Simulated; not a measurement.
System: antifluorite Na2Se. Method: r²SCANh (plane waves, PAW).

Run with plane-wave cutoff 520 eV, 6×6×6 k mesh, Fermi–Dirac smearing 0.01 eV, scalar-relativistic PAW data made under PBE.

Results at a series of volumes:

```tsv
V (Å³/atom)	E − E_lowest (meV/atom)	P (GPa)
24.613	5.89	1.526
25.261	1.40	0.715
26.009	0.00	-0.097
26.556	1.23	-0.617
27.204	4.85	-1.161
```

Question: Estimate the bulk modulus from the pressures at 25.261 and 26.556 Å³/atom, and compare it with a fit to all energies.

Answer: B = −V dP/dV. Between V = 25.261 and 26.556 Å³/atom, dP/dV = (-0.617 − (0.715))/(26.556 − 25.261) = -1.03 GPa per Å³/atom; at the midpoint 25.909 Å³/atom this gives B ≈ 26.6 GPa. The third-order Birch–Murnaghan fit gives V0 = 25.914 Å³/atom, B0 = 26.5 GPa, B′ = 4.3, which lies within 1 % of that estimate.

Static lattice: no zero-point or thermal effects.

Cost on a shared machine: very roughly 11 core-minutes.
